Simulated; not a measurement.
Born–Oppenheimer molecular dynamics of BFH₄O (7 atoms, charge 0, multiplicity 1). It starts at the highest image of a converged band. Of that band: Neighbouring images differ by up to 1.6 eV, so the band resolves the path poorly. A vibrational analysis at the climbing image gives one clearly imaginary mode, 1206i cm⁻¹: a first-order saddle point.

Level of theory: RKS PBE-D4/cc-pVDZ.

| Quantity | Value |
| --- | --- |
| ensemble | NVE (velocity Verlet) |
| time step | 0.5 fs |
| steps asked | 200 |
| starting velocities drawn for | 100 K |
| seed | 6046 |

First frame:

```xyz
7
Properties=species:S:1:pos:R:3
B 0.041 -0.237 0.006
H -0.119 0.161 1.338
H 1.044 0.299 -0.415
F -1.158 -0.070 -0.641
O 0.278 -1.754 0.412
H -0.585 -2.203 0.279
H 0.021 -0.883 1.306
```

Problem. What does the run give?

Solution. All steps were run.

- steps done: 200
- time covered: 100 fs
- mean temperature over the second half: 389 K
- spread of the potential energy over the second half: 7.1 meV per atom
- mean potential energy of the second half above the start: -26.7 meV per atom

The conserved energy stayed within 0.13 meV per atom of its start (net change -0.041 meV per atom), so the integration is sound. The system heated up, since it started high on the potential surface and ran downhill. A run of 0.1 ps of so small a system gives no equilibrium averages. The orbitals stay closed-shell, which can raise the energy where a bond breaks towards radicals; this wasn't checked here.

Problem. What happens to the structure?

Solution. The step under study would form B1–O5, H2–H7 and break B1–H2, O5–H7. These pairs go: B1–O5 1.59 → 3.01 Å, H2–H7 1.05 → 3.38 Å, B1–H2 1.40 → 1.23 Å, O5–H7 1.27 → 1.01 Å. In the last frame they stand as before the step (other bonds may differ from the relaxed reactants and products). It ends as BFH2 + H2O. Pairs count as bonded within 1.25 times the sum of covalent radii (0.12 Å more for H–H). This is one draw of velocities; another would differ in detail.

Problem. How do temperature and energy run in time?

Solution. 
```json
{"time (fs)": "0.0", "T (K)": "100", "potential energy less start (eV)": "0.000", "conserved less start (meV/atom)": "0.00"}
{"time (fs)": "3.0", "T (K)": "76", "potential energy less start (eV)": "0.016", "conserved less start (meV/atom)": "0.01"}
{"time (fs)": "6.0", "T (K)": "32", "potential energy less start (eV)": "0.044", "conserved less start (meV/atom)": "0.02"}
{"time (fs)": "9.0", "T (K)": "24", "potential energy less start (eV)": "0.049", "conserved less start (meV/atom)": "0.02"}
{"time (fs)": "12.0", "T (K)": "58", "potential energy less start (eV)": "0.027", "conserved less start (meV/atom)": "0.01"}
{"time (fs)": "15.0", "T (K)": "108", "potential energy less start (eV)": "-0.005", "conserved less start (meV/atom)": "0.02"}
{"time (fs)": "18.0", "T (K)": "204", "potential energy less start (eV)": "-0.067", "conserved less start (meV/atom)": "0.03"}
{"time (fs)": "21.0", "T (K)": "402", "potential energy less start (eV)": "-0.195", "conserved less start (meV/atom)": "-0.03"}
{"time (fs)": "24.0", "T (K)": "664", "potential energy less start (eV)": "-0.364", "conserved less start (meV/atom)": "-0.01"}
{"time (fs)": "27.0", "T (K)": "911", "potential energy less start (eV)": "-0.524", "conserved less start (meV/atom)": "-0.03"}
{"time (fs)": "30.0", "T (K)": "1106", "potential energy less start (eV)": "-0.651", "conserved less start (meV/atom)": "-0.11"}
{"time (fs)": "33.0", "T (K)": "1081", "potential energy less start (eV)": "-0.634", "conserved less start (meV/atom)": "0.03"}
{"time (fs)": "36.0", "T (K)": "934", "potential energy less start (eV)": "-0.539", "conserved less start (meV/atom)": "-0.03"}
{"time (fs)": "39.0", "T (K)": "777", "potential energy less start (eV)": "-0.438", "conserved less start (meV/atom)": "-0.06"}
{"time (fs)": "42.0", "T (K)": "606", "potential energy less start (eV)": "-0.327", "conserved less start (meV/atom)": "0.07"}
{"time (fs)": "45.0", "T (K)": "525", "potential energy less start (eV)": "-0.275", "conserved less start (meV/atom)": "0.00"}
{"time (fs)": "48.0", "T (K)": "552", "potential energy less start (eV)": "-0.293", "conserved less start (meV/atom)": "-0.05"}
{"time (fs)": "51.0", "T (K)": "542", "potential energy less start (eV)": "-0.285", "conserved less start (meV/atom)": "0.04"}
{"time (fs)": "54.0", "T (K)": "514", "potential energy less start (eV)": "-0.268", "conserved less start (meV/atom)": "-0.03"}
{"time (fs)": "57.0", "T (K)": "440", "potential energy less start (eV)": "-0.220", "conserved less start (meV/atom)": "-0.05"}
{"time (fs)": "60.0", "T (K)": "364", "potential energy less start (eV)": "-0.170", "conserved less start (meV/atom)": "0.05"}
{"time (fs)": "63.0", "T (K)": "399", "potential energy less start (eV)": "-0.193", "conserved less start (meV/atom)": "-0.02"}
{"time (fs)": "66.0", "T (K)": "450", "potential energy less start (eV)": "-0.226", "conserved less start (meV/atom)": "-0.05"}
{"time (fs)": "69.0", "T (K)": "458", "potential energy less start (eV)": "-0.231", "conserved less start (meV/atom)": "0.01"}
{"time (fs)": "72.0", "T (K)": "408", "potential energy less start (eV)": "-0.199", "conserved less start (meV/atom)": "-0.01"}
{"time (fs)": "75.0", "T (K)": "369", "potential energy less start (eV)": "-0.174", "conserved less start (meV/atom)": "-0.04"}
{"time (fs)": "78.0", "T (K)": "349", "potential energy less start (eV)": "-0.161", "conserved less start (meV/atom)": "0.03"}
{"time (fs)": "81.0", "T (K)": "389", "potential energy less start (eV)": "-0.187", "conserved less start (meV/atom)": "-0.03"}
{"time (fs)": "84.0", "T (K)": "395", "potential energy less start (eV)": "-0.191", "conserved less start (meV/atom)": "-0.04"}
{"time (fs)": "87.0", "T (K)": "365", "potential energy less start (eV)": "-0.171", "conserved less start (meV/atom)": "0.00"}
{"time (fs)": "90.0", "T (K)": "316", "potential energy less start (eV)": "-0.140", "conserved less start (meV/atom)": "-0.03"}
{"time (fs)": "93.0", "T (K)": "259", "potential energy less start (eV)": "-0.103", "conserved less start (meV/atom)": "-0.01"}
{"time (fs)": "96.0", "T (K)": "276", "potential energy less start (eV)": "-0.114", "conserved less start (meV/atom)": "-0.01"}
{"time (fs)": "99.0", "T (K)": "303", "potential energy less start (eV)": "-0.132", "conserved less start (meV/atom)": "-0.03"}
```

Run time: 3.7 min on 1 thread of Arm Neoverse V1, with other jobs on the host, peak memory 0.098 GiB.
